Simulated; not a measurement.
Born–Oppenheimer molecular dynamics of BH₈NSi (11 atoms, charge 0, multiplicity 1). It starts at the highest image of a converged band. Of that band: Neighbouring images differ by up to 1.2 eV, so the band resolves the path poorly. A vibrational analysis at the climbing image gives one clearly imaginary mode, 637i cm⁻¹: a first-order saddle point.

Level of theory: RKS PBE-D4/6-31G* in the program.

```json
{"ensemble": "NVE (velocity Verlet)", "time step": "0.5 fs", "steps asked": "200", "starting velocities drawn for": "300 K", "seed": "9892"}
```

First frame:

```xyz
11
Properties=species:S:1:pos:R:3
B 0.186 0.310 0.082
H -0.218 -0.582 0.951
N 1.583 -0.024 -0.308
H 1.651 -0.894 -0.843
H 2.025 0.704 -0.872
H -0.848 0.258 -0.565
Si 0.036 2.277 0.746
H 0.907 2.666 1.907
H 0.517 3.056 -0.447
H -1.374 2.685 1.059
H -0.040 0.332 1.360
```

Task: How far do the bonds stretch over the last three quarters of this one trajectory? (Pairs bonded in most of those frames.)

Result: 
```csv
bond,mean (Å),spread (Å),shortest,longest
B1–N3,1.410,0.017,1.38,1.44
B1–H6,1.215,0.027,1.17,1.27
B1–Si7,2.040,0.036,1.97,2.09
H2–H11,0.759,0.041,0.70,0.84
N3–H4,1.024,0.006,1.01,1.03
N3–H5,1.026,0.008,1.01,1.05
Si7–H8,1.511,0.019,1.48,1.54
Si7–H9,1.509,0.008,1.49,1.53
Si7–H10,1.512,0.053,1.43,1.59
```

Mean temperature of the second half: 931 K. The conserved energy stayed within 0.2 meV per atom of its start (net change -0.053 meV per atom), so the integration is sound. The kinetic energy rose, since the run started high on the potential surface and went downhill. It ends in pieces (BH6NSi + H2), so much of that is their flight and rotation, not heat. A run of 0.1 ps of so small a system gives no equilibrium averages. The orbitals stay closed-shell, which can raise the energy where a bond breaks towards radicals; this wasn't checked here.

Time of the run: 6.7 min on 1 thread of Arm Neoverse V1, with other jobs on the host, peak memory 0.12 GiB.
